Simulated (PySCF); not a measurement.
Compound: C5H7N.
Numbering: `[CH2:1]=[CH:2][C:3](=[NH:4])[CH:5]=[CH2:6]` (hydrogens: H7, H8 on C1; H9 on C2; H10 on N4; H11 on C5; H12, H13 on C6)

The same species was optimised twice, with GFN2-xTB and with PBE0-D3(BJ)/def2-SVP (PySCF), and the same property calculations (PySCF, gas phase) were run on both structures.

| coordinate | GFN2-xTB | PBE0-D3(BJ)/def2-SVP | change |
| --- | --- | --- | --- |
| C3–C5 (Å) | 1.468 | 1.484 | +0.016 |
| C2–C3 (Å) | 1.477 | 1.487 | +0.010 |
| C5=C6 (Å) | 1.326 | 1.336 | +0.010 |
| C1=C2 (Å) | 1.327 | 1.336 | +0.009 |
| C3=N4 (Å) | 1.271 | 1.278 | +0.007 |
| C2–C3–N4 (°) | 126.2 | 125.0 | -1.2 |
| N4–C3–C5 (°) | 118.5 | 119.6 | +1.1 |
| C1–C2–C3 (°) | 124.8 | 124.6 | -0.2 |
| C2–C3–C5 (°) | 115.4 | 115.4 | 0.0 |
| C3–C5–C6 (°) | 123.1 | 123.1 | 0.0 |
| C1–C2–C3–N4 (°) | 0 | -24 | -24 |
| C2–C3–C5–C6 (°) | 180 | 177 | -3 |

Rotational constants: A = 9953, B = 2279, C = 1854 MHz (GFN2-xTB) against A = 9559, B = 2249, C = 1843 MHz (PBE0-D3(BJ)/def2-SVP). Point groups within 0.08 Å: Cs and C1. Atoms that the bonding makes alike are paired by their places after alignment.

On the GFN2-xTB structure: lowest singlet, TDDFT (eV) 3.79 [B3LYP/def2-SVPD]; lowest triplet, Tamm–Dancoff (eV) 2.80 [B3LYP/def2-SVPD]; isotropic polarisability (au) 70.6 [B3LYP/def2-SVPD]; HOMO (eV) -7.08 [B3LYP/def2-SVPD]; LUMO (eV) -2.22 [B3LYP/def2-SVPD]; dipole (D) 1.99 [B3LYP/def2-SVPD]; HOMO (eV) -7.26 [PBE0/pcSseg-1]; LUMO (eV) -1.91 [PBE0/pcSseg-1]; dipole (D) 1.96 [PBE0/pcSseg-1]; GIAO shielding of C1 (ppm) 59.1 [PBE0/pcSseg-1]; GIAO shielding of C2 (ppm) 46.1 [PBE0/pcSseg-1]; GIAO shielding of C3 (ppm) 18.9 [PBE0/pcSseg-1]; GIAO shielding of N4 (ppm) -49.3 [PBE0/pcSseg-1]; GIAO shielding of C5 (ppm) 43.7 [PBE0/pcSseg-1]; GIAO shielding of C6 (ppm) 53.8 [PBE0/pcSseg-1].

Problem. What do these properties become on the PBE0-D3(BJ)/def2-SVP structure?

Solution. 
```json
{"property": "lowest singlet, TDDFT (eV)", "level": "B3LYP/def2-SVPD", "on GFN2-xTB": "3.79", "on PBE0-D3(BJ)/def2-SVP": "4.01", "change": "+0.22"}
{"property": "lowest triplet, Tamm–Dancoff (eV)", "level": "B3LYP/def2-SVPD", "on GFN2-xTB": "2.80", "on PBE0-D3(BJ)/def2-SVP": "2.91", "change": "+0.11"}
{"property": "isotropic polarisability (au)", "level": "B3LYP/def2-SVPD", "on GFN2-xTB": "70.6", "on PBE0-D3(BJ)/def2-SVP": "71.6", "change": "+1.0"}
{"property": "HOMO (eV)", "level": "B3LYP/def2-SVPD", "on GFN2-xTB": "-7.08", "on PBE0-D3(BJ)/def2-SVP": "-7.13", "change": "-0.05"}
{"property": "LUMO (eV)", "level": "B3LYP/def2-SVPD", "on GFN2-xTB": "-2.22", "on PBE0-D3(BJ)/def2-SVP": "-2.14", "change": "+0.08"}
{"property": "dipole (D)", "level": "B3LYP/def2-SVPD", "on GFN2-xTB": "1.99", "on PBE0-D3(BJ)/def2-SVP": "2.07", "change": "+0.08"}
{"property": "energy, GFN2-xTB geometry as zero (kcal/mol)", "level": "B3LYP/def2-SVPD", "on GFN2-xTB": "0.0", "on PBE0-D3(BJ)/def2-SVP": "-1.3", "change": "-1.3"}
{"property": "HOMO (eV)", "level": "PBE0/pcSseg-1", "on GFN2-xTB": "-7.26", "on PBE0-D3(BJ)/def2-SVP": "-7.32", "change": "-0.06"}
{"property": "LUMO (eV)", "level": "PBE0/pcSseg-1", "on GFN2-xTB": "-1.91", "on PBE0-D3(BJ)/def2-SVP": "-1.84", "change": "+0.07"}
{"property": "dipole (D)", "level": "PBE0/pcSseg-1", "on GFN2-xTB": "1.96", "on PBE0-D3(BJ)/def2-SVP": "2.03", "change": "+0.07"}
{"property": "energy, GFN2-xTB geometry as zero (kcal/mol)", "level": "PBE0/pcSseg-1", "on GFN2-xTB": "0.0", "on PBE0-D3(BJ)/def2-SVP": "-0.9", "change": "-0.9"}
{"property": "GIAO shielding of C1 (ppm)", "level": "PBE0/pcSseg-1", "on GFN2-xTB": "59.1", "on PBE0-D3(BJ)/def2-SVP": "56.7", "change": "-2.4"}
{"property": "GIAO shielding of C2 (ppm)", "level": "PBE0/pcSseg-1", "on GFN2-xTB": "46.1", "on PBE0-D3(BJ)/def2-SVP": "39.0", "change": "-7.1"}
{"property": "GIAO shielding of C3 (ppm)", "level": "PBE0/pcSseg-1", "on GFN2-xTB": "18.9", "on PBE0-D3(BJ)/def2-SVP": "12.1", "change": "-6.8"}
{"property": "GIAO shielding of N4 (ppm)", "level": "PBE0/pcSseg-1", "on GFN2-xTB": "-49.3", "on PBE0-D3(BJ)/def2-SVP": "-59.5", "change": "-10.2"}
{"property": "GIAO shielding of C5 (ppm)", "level": "PBE0/pcSseg-1", "on GFN2-xTB": "43.7", "on PBE0-D3(BJ)/def2-SVP": "42.8", "change": "-0.9"}
{"property": "GIAO shielding of C6 (ppm)", "level": "PBE0/pcSseg-1", "on GFN2-xTB": "53.8", "on PBE0-D3(BJ)/def2-SVP": "51.4", "change": "-2.4"}
```

The heavy atoms differ by 0.115 Å rms after alignment. Among bonds between heavy atoms C3–C5 changes most (+0.016 Å). Changes are differences of the printed values. Neither structure is proved a minimum here.

The values belong to the conformer `[CH2:1]=[CH:2][C:3](=[NH:4])[CH:5]=[CH2:6]`: C1–C2–C3–N4 -24°, C2–C3–C5–C6 177°.

Wall-clock times with 13 atoms in the input: PBE0/pcSseg-1 NMR shielding (2 runs), 12 to 13 s each; PBE0-D3(BJ)/def2-SVP geometry optimisation, 57 s; TDDFT B3LYP/def2-SVPD (2 runs), 16 s to 2.4 min each. They ran on one thread of Intel Xeon Platinum 8375C (where recorded). The times give a sense of scale, and aren't a controlled comparison. Some hosts were shared with other jobs, which can slow a run.
